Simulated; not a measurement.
Spinel ZnGa2O4, treated with r²SCAN (PAW).

Run with plane-wave cutoff 500 eV, 8×8×8 k mesh, Fermi–Dirac smearing 0.05 eV, scalar-relativistic PAW data made under PBE.

Cell (relaxed at this level):

```
Ga2ZnO4
1.0
    0.00000     4.16405     4.16405
    4.16405     0.00000     4.16405
    4.16405     4.16405     0.00000
Zn Ga O
2 4 8
Direct
  0.50000   0.50000   0.50000
  0.75000   0.75000   0.75000
  0.12500   0.12500   0.62500
  0.12500   0.62500   0.12500
  0.12500   0.12500   0.12500
  0.62500   0.12500   0.12500
  0.88660   0.34020   0.88660
  0.36340   0.36340   0.36340
  0.34020   0.88660   0.88660
  0.36340   0.36340   0.90980
  0.88660   0.88660   0.34020
  0.90980   0.36340   0.36340
  0.88660   0.88660   0.88660
  0.36340   0.90980   0.36340
```

### Question
Estimate the band gap that the calculation returns.

### Answer

band gap: 3.24 eV (on the SCF k mesh)

Spin–orbit coupling is not included.

It cost around 2.3 core-minutes (rough) of CPU time.
